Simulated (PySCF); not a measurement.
# doublet C3H5Cl+ at 6 levels

Wanted: a comparison of 6 runs (U-r2SCAN/cc-pVDZ, U-wB97X/cc-pVDZ, UCAM-B3LYP/cc-pVDZ, UM06-L/cc-pVDZ, UPBE0/cc-pVDZ, USVWN5/cc-pVDZ) of doublet C3H5Cl+. 

Program for the calculation: PySCF 2.14.0.

2 further runs of the same task are left out: 2 set aside as unsound or not needed.

## Step 1: The structure to begin with

C3H5Cl+ has 9 atoms, charge +1, and is taken as a doublet. As SMILES of the parent species, `C/C=C\Cl`. The coordinates come from a GFN2-xTB relaxation. That shape belongs to the parent species and isn't relaxed for this state.

Bond lengths: C1–C2 1.493 Å, C2–C3 1.322 Å, C3–Cl4 1.724 Å, C1–H5 1.089 Å, C1–H6 1.090 Å, C1–H7 1.086 Å, C2–H8 1.080 Å, C3–H9 1.077 Å. Some angles: C1–C2–C3 124.4°, C2–C3–Cl4 122.4°, C1–C2–H8 117.8°, C3–C2–H8 117.9°, C2–C1–H5 110.3°, C2–C1–H6 110.2°, C2–C1–H7 111.1°, C2–C3–H9 124.2°, Cl4–C3–H9 113.4°, H5–C1–H6 107.2°.

## Step 2: The energy at U-r2SCAN/cc-pVDZ (run 1)

File input.py:

```python
from pyscf import gto, dft

molecule = gto.Mole()
molecule.atom = [
    ('C', (-0.033910, 0.957710, -0.614560)),
    ('C', (0.580520, -0.195560, 0.107930)),
    ('C', (-0.106820, -1.136210, 0.733580)),
    ('Cl', (-1.830200, -1.137480, 0.788740)),
    ('H', (-0.689930, 0.600050, -1.407260)),
    ('H', (-0.644450, 1.547920, 0.068060)),
    ('H', (0.727880, 1.597630, -1.048940)),
    ('H', (1.658250, -0.265500, 0.119680)),
    ('H', (0.338660, -1.968580, 1.252780)),
]
molecule.basis = 'cc-pvdz'
molecule.charge = 1
molecule.verbose = 3
molecule.spin = 1
molecule.max_memory = 1860
molecule.build()

mf = dft.UKS(molecule, xc='r2scan')
mf.grids.level = 5
mf.conv_tol = 1e-10
mf.kernel()
if not mf.converged:
    mf = mf.newton().run(mf.mo_coeff, mf.mo_occ)

e_final = mf.e_tot
print('E(%s) = %.9f' % ('R2SCAN', e_final))
```

Command:

```
$ OMP_NUM_THREADS=1 python input.py
```

The program printed:

```text
converged SCF energy = -577.068807515105  <S^2> = 0.75319711  2S+1 = 2.0031946
E(R2SCAN) = -577.068807515
```

It took 76 s on 1 thread of Arm Neoverse V2, shared host; peak memory 0.51 GiB.

## Step 3: The energy at U-wB97X/cc-pVDZ (run 2)

File job.py:

```python
from pyscf import gto, dft

molecule = gto.Mole()
molecule.atom = '''
C     -0.064081     1.809810    -1.161350
C      1.097024    -0.369555     0.203958
C     -0.201861    -2.147126     1.386265
Cl    -3.458577    -2.149526     1.490503
H     -1.303779     1.133930    -2.659336
H     -1.217834     2.925145     0.128615
H      1.375494     3.019083    -1.982209
H      3.133638    -0.501722     0.226162
H      0.639975    -3.720077     2.367411
'''
molecule.max_memory = 1860
molecule.charge = 1
molecule.unit = 'bohr'
molecule.basis = 'cc-pvdz'
molecule.verbose = 3
molecule.spin = 1
molecule.build()

mf = dft.UKS(molecule, xc='wb97x')
mf.conv_tol = 1e-10
mf.grids.level = 5
mf.kernel()
if not mf.converged:
    mf = mf.newton().run(mf.mo_coeff, mf.mo_occ)

e_tot = mf.e_tot
print(f'total energy: {e_tot:.8f} hartree')
```

Command:

```
$ OMP_NUM_THREADS=1 python job.py
```

The program printed:

```text
converged SCF energy = -577.131849907884  <S^2> = 0.75461442  2S+1 = 2.0046091
total energy: -577.13184991 hartree
```

Wall time 50 s (1 thread of Arm Neoverse V2, shared host); peak memory 0.45 GiB.

Run 3 isn't shown in full; the table further down has it.

## Step 4: A single-point energy at UM06-L/cc-pVDZ (run 4)

File run.py:

```python
from pyscf import gto, dft

mol = gto.Mole()
mol.atom = '''
C       -0.033910       0.957710      -0.614560
C        0.580520      -0.195560       0.107930
C       -0.106820      -1.136210       0.733580
Cl      -1.830200      -1.137480       0.788740
H       -0.689930       0.600050      -1.407260
H       -0.644450       1.547920       0.068060
H        0.727880       1.597630      -1.048940
H        1.658250      -0.265500       0.119680
H        0.338660      -1.968580       1.252780
'''
mol.charge = 1
mol.spin = 1
mol.verbose = 3
mol.max_memory = 1860
mol.basis = 'cc-pvdz'
mol.build()

mf = dft.UKS(mol, xc='m06-l')
mf.conv_tol = 1e-10
mf.grids.level = 5
mf.kernel()
if not mf.converged:
    mf = mf.newton().run(mf.mo_coeff, mf.mo_occ)

energy = mf.e_tot
print('E = %.10f Eh' % energy)
```

Command:

```
$ OMP_NUM_THREADS=1 python run.py
```

The program printed:

```text
WARN: HOMO -0.293902579512149 >= LUMO -0.293902579512151

converged SCF energy = -577.152420101931  <S^2> = 0.7526777  2S+1 = 2.0026759
E = -577.1524201019 Eh
```

Run time: 75 s. Hardware: 1 thread of Arm Neoverse V2, shared host; peak memory 0.51 GiB.

Run 5 isn't shown in full; the table further down has it.

## Step 5: A single-point energy at USVWN5/cc-pVDZ (run 6)

File calc.py:

```python
from pyscf import gto, dft

mol = gto.M(
    atom='''
C     -0.064081     1.809810    -1.161350
C      1.097024    -0.369555     0.203958
C     -0.201861    -2.147126     1.386265
Cl    -3.458577    -2.149526     1.490503
H     -1.303779     1.133930    -2.659336
H     -1.217834     2.925145     0.128615
H      1.375494     3.019083    -1.982209
H      3.133638    -0.501722     0.226162
H      0.639975    -3.720077     2.367411
''',
    unit='bohr',
    basis='cc-pvdz',
    charge=1,
    max_memory=1860,
    spin=1,
    verbose=3,
)

ks = dft.UKS(mol, xc='svwn')
ks.grids.level = 5
ks.conv_tol = 1e-10
ks.kernel()
if not ks.converged:
    ks = ks.newton().run(ks.mo_coeff, ks.mo_occ)

energy = ks.e_tot
print('Final energy', energy)
```

Command:

```
$ OMP_NUM_THREADS=1 python calc.py
```

The program printed:

```text
converged SCF energy = -574.569308068528  <S^2> = 0.75070942  2S+1 = 2.0007093
Final energy -574.5693080685284
```

Run time: 21 s. Hardware: 1 thread of Arm Neoverse V2, shared host; peak memory 0.28 GiB.

## Step 6: The series

```
run               level  energy (Eh)  HOMO energy (eV)  LUMO energy (eV)   ⟨S²⟩  wall time
  1    U-r2SCAN/cc-pVDZ  -577.068808            -13.79            -12.33  0.753       76 s
  2     U-wB97X/cc-pVDZ  -577.131850            -17.06             -9.48  0.755       50 s
  3  UCAM-B3LYP/cc-pVDZ  -577.104792            -16.00            -10.46  0.754       48 s
  4      UM06-L/cc-pVDZ  -577.152420            -13.68            -12.49  0.753       75 s
  5       UPBE0/cc-pVDZ  -576.874714            -14.73            -11.60  0.753       34 s
  6      USVWN5/cc-pVDZ  -574.569308            -13.39            -12.73  0.751       21 s
```

## Step 7: Summary of results

```
                                 quantity          value
                      run 6: total energy  -574.56931 Eh
run 6: HOMO energy (highest over α and β)      -13.39 eV
 run 6: LUMO energy (lowest over α and β)      -12.73 eV
                              run 6: ⟨S²⟩          0.751
```

In words: Totals of different functionals can't be ranked against each other. All runs together took 5.1 min, the longest 76 s.
